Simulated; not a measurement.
How the smallest direct gap on the k points sampled of 4H SiC moves with the method

No measured value is used here.

```
level (code)                   value (eV)
-----------------------------  ----------
LDA                         3.27
PBE                         3.32
r²SCAN                      3.75
B3LYP (VWN-RPA form)        5.02
G0W0@PBE                    4.47
```

At these levels the smallest gap is indirect and lower: LDA 2.15, PBE 2.20, r²SCAN 2.57, B3LYP (VWN-RPA form) 3.82, G0W0@PBE 3.25 eV. Computed values are for a static lattice.  G0W0@PBE: the correction to the complete basis was taken at k points off the band edges. Values are at the measured cell. Cutoffs and k meshes differ between the levels: B3LYP's direct gap is from a 9×9×4 mesh, which misses the M point (the conduction band's minimum), and those of LDA, PBE and r²SCAN are from 12×12×4, which holds it. B3LYP's direct gap can therefore lie about 0.1 eV too high beside theirs. The program's density-functional and Hartree–Fock values are scalar-relativistic unless marked +SOC, with PAW data made under PBE.

The program is an electronic-structure code.
